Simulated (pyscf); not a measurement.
## Elimination: H₂C=C=C=CH₂ -> HC≡C–C≡CH + hydrogen (H₂)

Gas phase, singlet surface, charge 0. Bonds broken: C1–H5, C4–H7. Bonds formed: H5–H7. Optimised with ωB97X-D3(BJ)/def2-SVP in PySCF.

Transition state (Å):

```xyz
8

C      1.2070    -0.0414     0.0925
C      0.3897     0.8506     0.4367
C     -0.9296     0.8502     0.6872
C     -1.8158    -0.0422     0.6663
H      0.1255    -1.1824     0.0564
H      2.2011    -0.3840    -0.1689
H     -0.8222    -1.1827     0.2363
H     -2.8364    -0.3852     0.7872
```

One imaginary mode, 1348i cm⁻¹; descent along it reached the two sides named.

```json
[
 {"bond": "C1–H5", "change": "breaks", "reactant side (Å)": "1.098", "saddle": "1.573", "product side": "3.6"},
 {"bond": "C4–H7", "change": "breaks", "reactant side (Å)": "1.097", "saddle": "1.573", "product side": "3.6"},
 {"bond": "H5–H7", "change": "forms", "reactant side (Å)": "4.1", "saddle": "0.965", "product side": "0.760"}
]
```

Electronic energies relative to the reactant's lowest minimum found (kcal/mol):

| level | barrier | reaction energy | reverse barrier |
|---|---|---|---|
| ωB97X-D3(BJ)/def2-TZVP | 93.3 | +44.0 | 49.3 |
| PBE/def2-TZVP | 84.7 | +46.4 | 38.3 |
| r²SCAN/def2-TZVP | 87.3 | +46.2 | 41.1 |
| B3LYP-D3(BJ)/def2-TZVP | 89.6 | +43.5 | 46.1 |
| PBE0-D3(BJ)/def2-TZVP | 91.0 | +48.4 | 42.6 |
| M06-2X/def2-TZVP | 92.1 | +40.5 | 51.6 |
| ωB97M-D3(BJ)/def2-TZVP | 90.6 | +42.2 | 48.4 |
| HF/def2-TZVP | 115.2 | +38.9 | 76.2 |

With ωB97M-D3(BJ)/def2-TZVP energies and thermal terms (ideal gas, 1 atm, RRHO with modes under 100 cm⁻¹ raised to 100, one conformer, R ln 2 for chiral ones without a mode under 150 cm⁻¹), in kcal/mol:

| T (K) | ΔH‡ | ΔG‡ | ΔH | ΔG |
|---|---|---|---|---|
| 298 | 84.7 | 84.7 | +36.4 | +28.6 |
| 600 | 84.6 | 84.8 | +37.8 | +20.0 |
| 900 | 84.7 | 84.9 | +38.4 | +11.0 |
| 1200 | 84.8 | 85.0 | +38.5 | +1.8 |

The same reactants have a lower exit, to :HC–CH=C=CH₂ [singlet] (barrier +73.3 kcal/mol at ωB97M-D3(BJ)/def2-TZVP, against +90.6 kcal/mol here). H₂C=C=C=CH₂ lies 7.2 kcal/mol over its isomer HC≡C–CH=CH₂ (electronic energy, ωB97M-D3(BJ)/def2-TZVP). One saddle was located; it need not be the lowest between these sides.
